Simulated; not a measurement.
**Ge2W: from a trial structure to a relaxed crystal**

Method: DFT PBE, scalar-relativistic, plane waves, PAW. Cutoff 420 eV, Γ-centred k mesh, Gaussian smearing, no spin polarisation in the final step.

Ge2W was placed on the beta-cristobalite structure type (Fd-3m, No. 227), with W in place of Si, Ge in place of O, at a guessed volume.

```
Ge W
1.0
     0.00000    3.80062    3.80062
     3.80062    0.00000    3.80062
     3.80062    3.80062    0.00000
Ge W
4 2
Direct
  0.62500 0.62500 0.62500
  0.12500 0.62500 0.62500
  0.62500 0.62500 0.12500
  0.62500 0.12500 0.62500
  0.50000 0.50000 0.50000
  0.75000 0.75000 0.75000
```

Cell and atoms relax at zero pressure; the relaxation can't lower the symmetry of the start. After a coarse first stage the cell is made exact in the group found at 0.06 Å.

The zero of energy is the elements' standard structures at the same level; no fitted shifts are applied.

Question: What does it relax into?

Answer: It keeps Fd-3m (No. 227). The result has the beta-cristobalite structure. Conventional cell: a = 11.090 Å. Ge is coordinated by 2 W at 2.40 Å; W is coordinated by 4 Ge at 2.40 Å.

```cif
data_structure
_symmetry_space_group_name_H-M 'Fd-3m:1'
_symmetry_Int_Tables_number 227
_cell_length_a 11.0905
_cell_length_b 11.0905
_cell_length_c 11.0905
_cell_angle_alpha 90.000
_cell_angle_beta 90.000
_cell_angle_gamma 90.000
_cell_volume 1364.11
loop_
_atom_site_label
_atom_site_type_symbol
_atom_site_symmetry_multiplicity
_atom_site_Wyckoff_symbol
_atom_site_fract_x
_atom_site_fract_y
_atom_site_fract_z
_atom_site_occupancy
Ge1 Ge 16 c 0.12500 0.12500 0.12500 1
W1 W 8 a 0.50000 0.00000 0.50000 1
```

Question: What are its volume, energy, density and gap?

Answer: The volume per atom is 56.84 Å³. The density is 3.20 g/cm³. The energy over the elements is 1.37 eV/atom and the gap on the 6×6×6 mesh is 0 eV (a metal).

The final run used a 6×6×6 mesh on its 6-atom cell and 0.10 eV smearing. For metals, differences of a few meV/atom aren't resolved. Spin–orbit coupling is left out. A structure relaxed within its symmetry needn't be a true minimum.

Cost: 3 runs of about 2.4 core-minutes in all, on Intel Xeon Platinum 8488C (Sapphire Rapids) (shared hosts).